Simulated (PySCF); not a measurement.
Input file for PySCF: R-BP86/6-31G* on CH4S (SMILES CS), a point of a bond scan (R = 2.188 Å).

```python
from pyscf import gto, scf, dft, mp
from pyscf.data.elements import chemcore

mol = gto.M(
    atom='''
    C    -1.06958226   -0.43495700    0.07830718
    S     0.91602883    0.46951067   -0.08089498
    H    -1.21399815   -0.90357290    1.04944709
    H    -1.78307393    0.38050653   -0.02709364
    H    -1.24092581   -1.15563918   -0.71845383
    H     1.62492822   -0.66106485    0.06950427
    ''',
    basis='6-31g*',
    cart=True,
    charge=0, spin=0, verbose=3, max_memory=1800)
mf = dft.RKS(mol, xc='b88,p86')
mf.conv_tol = 1e-8
mf.max_cycle = 100
mf.kernel()
if not mf.converged:
    mf = mf.newton().run(mf.mo_coeff, mf.mo_occ)
```

It printed:

```
converged SCF energy = -438.693031381461
```

Self-consistency was reached.

Cost: about 2.1 core-seconds (a rough figure).
